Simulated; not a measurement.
`C=CCCS` + `C#CO` → `C#COCCS` + ethylene  (substitution at a C–C bond)

Gas-phase electronic energies from the program, PBE0-D4/def2-TZVP geometries. CCSD(T)/CBS is the MP2 limit (def2-TZVPP, def2-QZVPP) plus CCSD(T) − MP2 in def2-TZVPP, frozen cores. This one scheme is used for every species. Functionals use def2-TZVPP. B3LYP here is the variant with VWN-RPA as its local correlation; programs differ in this. Each species was taken in one conformer, which may not be the lowest.

| level | ΔE (eV) |
| --- | --- |
| PBE-D4 | 0.41 |
| r2SCAN-D4 | 0.37 |
| ωB97X-V | 0.36 |
| B3LYP | 0.29 |
| MP2/def2-TZVPP | 0.43 |
| SCS-MP2/def2-TZVPP | 0.36 |
| CCSD/def2-TZVPP | 0.37 |
| SCS-MP2/def2-QZVPP | 0.38 |

Question: What does CCSD(T)/CBS give? (An estimate is asked.)

Answer: the program gave: +0.39 eV. The listed levels differ from it by 0.02, -0.02, -0.03, -0.10, 0.04, -0.03, -0.02, -0.01 eV.

Largest T1 diagnostic among the species: 0.013.

The D4 term adds +0.06 eV with B3LYP and +0.03 eV with PBE0; it sums over pairs of atoms, weighted by their polarisabilities, and B3LYP, whose exchange is more repulsive, gets the larger term. In def2-TZVPP, CCSD(T) changes the Hartree–Fock value by +0.15 eV (the triples alone add +0.01 eV) and MP2 changes it by +0.21 eV.

CCSD(T)/CBS has its own doubt, a few kJ/mol and more with outer-core shells, so smaller differences from it don't rank the levels.

Wall times of runs on species here (5 to 13 atoms): PBE-D4/def2-TZVPP single point (4 runs), 0.5 to 3.1 s each; wB97X-V/def2-TZVPP single point (4 runs), 1.1 to 9.5 s each; PBE0-D4/def2-TZVP relaxation (4 runs), 2.9 to 37 s each; CCSD(T)/def2-TZVPP single point (4 runs), 2.7 s to 5.3 min each. They ran on 2 to 4 threads of various AMD EPYC and Arm Neoverse processors. The hosts were shared, so the times are rough. The program was a development build.
